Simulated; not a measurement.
**How the surface energy of the (100) face of fcc Al moves with the method**

No measured value is used here. The LDA slab has eight atomic layers, the PBE and PBEsol slabs six, so small differences between levels can partly come from slab thickness.

| level (code) | value (J/m²) |
|---|---|
| LDA | [?] |
| PBE | 0.93 |
| PBEsol | 1.08 |

### Question
Complete the blanks.

### Answer

- LDA, value (J/m²): 1.10

Computed faces are unreconstructed. Each level is taken at its own relaxed cell. The program's density-functional and Hartree–Fock values are scalar-relativistic unless marked +SOC, with PAW data made under PBE.
